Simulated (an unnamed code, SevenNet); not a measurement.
## How the c axis length of PdS (P4₂/m, No. 84) moves with the method

No measured value is used here.

### Question
Put these levels in order of the c axis length that they give for PdS (P4₂/m, No. 84), smallest first: LDA (unnamed code), PBE (unnamed code), PBEsol (unnamed code), SevenNet-0.

### Answer
LDA (6.531 Å), PBEsol (6.579 Å), PBE (6.669 Å), SevenNet-0 (6.703 Å)

The unnamed code's density-functional and Hartree–Fock values are scalar-relativistic unless marked +SOC, with PAW data made under PBE.

Machine-learned potentials (SevenNet-0) are trained on DFT data: a solid inside that data is no test of them.
